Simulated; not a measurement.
`F[C@H]1O[C@@H]1Cl` and `C[C@@H]1O[C@H]1F` differ in one atom or group (the configuration at a centre changes too).

PBE0-D4/def2-TZVP geometries, multiplicity 1.

```tsv
property	`F[C@H]1O[C@@H]1Cl`
size of the dipole moment (ωB97M-V/def2-TZVPP) / D	1.05
HOMO–LUMO gap (B3LYP/def2-TZVPP) / eV	8.80
LUMO energy (PBE/def2-TZVPP) / eV	-0.50
LUMO energy (PBE0/def2-TZVPP) / eV	0.64
LUMO energy (B3LYP/def2-TZVPP) / eV	0.32
HOMO energy (PBE0/def2-TZVPP) / eV	-8.71
```

Question: Give the same properties after the change, and the shifts. (Best estimate.)

Answer: the program gave:
| property | `C[C@@H]1O[C@H]1F` | shift |
| --- | --- | --- |
| size of the dipole moment (ωB97M-V/def2-TZVPP) / D | 2.55 | 1.50 |
| HOMO–LUMO gap (B3LYP/def2-TZVPP) / eV | 9.35 | 0.55 |
| LUMO energy (PBE/def2-TZVPP) / eV | 0.65 | 1.15 |
| LUMO energy (PBE0/def2-TZVPP) / eV | 1.43 | 0.79 |
| LUMO energy (B3LYP/def2-TZVPP) / eV | 1.06 | 0.74 |
| HOMO energy (PBE0/def2-TZVPP) / eV | -8.53 | 0.18 |

With PBE0 the HOMO rises by 0.18 eV and the LUMO rises by 0.79 eV, so the gap widens by about 0.61 eV. PBE moves the HOMO by 0.38 eV and ωB97M-V by 0.08 eV. The zero-point energy changes by 97.3 kJ/mol with +9 modes. Dipoles are sizes alone; their direction can turn.

B3LYP here is the variant with VWN-RPA as its local correlation; programs differ in this.

Positive LUMOs are unbound, so they and the gaps depend on the basis.

Wall-clock times of runs on species here (7 to 10 atoms): PBE0-D4/def2-TZVPP single point (2 runs), 1.9 to 2.2 s each; B97M-V/def2-TZVPP single point (2 runs), 7 s each; PBE0-D4/def2-TZVP relaxation (2 runs), 18 to 23 s each; PBE0-D4/def2-TZVP vibrational analysis (2 runs), 95 to 98 s each. They ran on 2 to 4 threads of Arm Neoverse V1 or Intel Xeon Platinum 8375C. The hosts were shared with other jobs. The program was a development build.
